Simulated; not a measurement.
Job for the program: R-PBE/def2-TZVPPD on NH3 (SMILES N) with ghost functions. Files ending in .json are basis or fitting sets from the Basis Set Exchange.

Input:
```yaml
crystal:
  periodic: [false, false, false]
  atoms:
    - {symbol: N, position_ang: [0.00620493, 0.16351925, 0.32505388]}
    - {symbol: H, position_ang: [-0.77720639, -0.46070694, 0.17008968]}
    - {symbol: H, position_ang: [-0.19302844, 1.03169110, -0.15879122]}
    - {symbol: H, position_ang: [0.82113218, -0.25261076, -0.11110566]}
basis:
  gaussian:
    orbitals: def2-TZVPPD.json
    ghost_atoms:
      - {symbol: S, position_ang: [0.66616602, 0.81232908, 3.70924954]}
      - {symbol: H, position_ang: [-0.30509309, 0.00248551, 4.15919223]}
      - {symbol: H, position_ang: [0.38804757, 0.54301950, 2.40787776]}
hamiltonian:
  xc: {name: PBE}
scf: {lower_state_search: off}
```

Problem. Predict the final total energy.

Solution. -56.5128 hartree.
